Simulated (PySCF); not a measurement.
Level of theory: PBE0-D3(BJ)/def2-TZVP // PBE0-D3(BJ)/def2-SVP run with PySCF. Isolated molecules, 0 K electronic values unless said otherwise. 

Reference species (SMILES): `c1ccncc1` (neutral, multiplicity 1).

```
Property                   Value
----------------------  --------
dipole moment             2.21 D
S1 oscillator strength     0.005
HOMO                    -7.40 eV
HOMO–LUMO gap            6.57 eV
```

Changed species: `CSC` (free base S(CH3)2; the reference has free base pyridine).

Predict the effect on the dipole moment, S1 oscillator strength, HOMO and HOMO–LUMO gap.

the dipole moment falls by 0.63 D, to 1.58 D; the S1 oscillator strength hardly moves; the HOMO goes up by 1.15 eV, to -6.25 eV; the HOMO–LUMO gap rises by 0.67 eV, to 7.24 eV.
